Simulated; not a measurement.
The cluster C6H4. The state is a triplet with charge 0. Geometry B3LYP-D4/def2-SVP; atoms count from 1.

Cartesian coordinates in Å:
```
C -0.1344 -0.2498 -1.0558
C 0.1924 1.0994 -0.6069
C -0.3576 -1.0320 0.0473
C 0.0963 1.1038 0.8021
C 0.2102 -1.6605 -1.1349
C -0.1813 -0.2100 1.2398
H 0.1882 1.9818 1.4433
H -0.1808 -2.4568 -1.7786
H 0.4389 1.9579 -1.2351
H -0.2720 -0.5336 2.2787
```

At PBE0-D4/def2-TZVP a singlet of charge 0 lies 2.79 eV below the triplet, each at its own geometry. The structure comes from a short search, and lower isomers may exist.

Problem. Estimate the Mulliken populations from the PBE0/def2-TZVP orbitals of the program.

Solution. 
```json
{"atom": "C1", "charge (e)": "0.02", "spin (α − β)": "0.13"}
{"atom": "C2", "charge (e)": "-0.16", "spin (α − β)": "0.55"}
{"atom": "C3", "charge (e)": "0.02", "spin (α − β)": "0.13"}
{"atom": "C4", "charge (e)": "-0.10", "spin (α − β)": "-0.09"}
{"atom": "C5", "charge (e)": "-0.18", "spin (α − β)": "0.76"}
{"atom": "C6", "charge (e)": "-0.16", "spin (α − β)": "0.55"}
{"atom": "H7", "charge (e)": "0.13", "spin (α − β)": "0.00"}
{"atom": "H8", "charge (e)": "0.14", "spin (α − β)": "0.01"}
{"atom": "H9", "charge (e)": "0.14", "spin (α − β)": "-0.02"}
{"atom": "H10", "charge (e)": "0.14", "spin (α − β)": "-0.02"}
```
Mulliken values depend strongly on the basis.

Problem. Where does the spin sit?

Solution. Summed by element: C 2.03, H -0.03, of 2 unpaired in all. Largest on single atoms: C5 0.76, C2 0.55, C6 0.55.

Problem. And the Mayer bond orders between heavy atoms (over 0.3)?

Solution. C1–C2 1.18 (1.46 Å); C1–C3 1.34 (1.37 Å); C1–C5 1.14 (1.45 Å); C2–C4 1.42 (1.41 Å); C3–C5 1.14 (1.45 Å); C3–C6 1.18 (1.46 Å); C4–C6 1.42 (1.41 Å).
